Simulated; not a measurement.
Breaking the N1–H2 bond and 2 like it together in NH3 (SMILES N) (multiplicity 1 held, fragments rigid). Energies count from the point at 1.014 Å.
Geometry at that point (charge 0, multiplicity 1):
```xyz
4

N      0.00036    -0.00091     0.11165
H     -0.58557    -0.73738    -0.26462
H     -0.34891     0.87822    -0.25226
H      0.93195    -0.13449    -0.26464
```

R- and RO- levels are restricted; in cc, def2 and unpolarised 6-31G sets they are followed outwards from rest. U- levels take the lowest unrestricted solution at each point, which mixes spins at long bonds. Active spaces are followed from a long bond inwards. Levels need not reach the same state.

Frozen-core correlation.

Codes used: the program. Each number belongs to the level named beside it.

Energies in kcal/mol.

```csv
R (Å),R-HF/cc-pVDZ,R-MP2/cc-pVDZ,U-CCSD(T)/cc-pVDZ,"FIC-MRCISD+Q on CASSCF(6,6)/cc-pVDZ"
0.811,100.7,109.0,110.7,110.8
0.912,18.4,22.5,23.4,23.5
1.014,0.0,0.0,0.0,0.0
1.115,16.0,11.5,10.4,10.4
1.216,49.4,39.9,37.4,37.2
1.368,112.6,94.1,88.3,87.9
1.520,178.6,148.6,141.5,137.0
1.774,280.0,224.5,210.6,199.9
2.027,365.9,278.3,246.5,237.3
2.331,450.5,305.9,261.5,256.9
2.737,535.4,301.4,265.7,264.1
3.243,609.6,238.0,266.6,266.1
```

Doubts at one or more of the structures used: a restricted determinant that unrestricted orbitals would lower (R-HF/cc-pVDZ, R-MP2/cc-pVDZ); a spin-contaminated determinant (U-CCSD(T)/cc-pVDZ); T1 above 0.05 (U-CCSD(T)/cc-pVDZ); the program's own flag: large difference (U-CCSD(T)/cc-pVDZ).
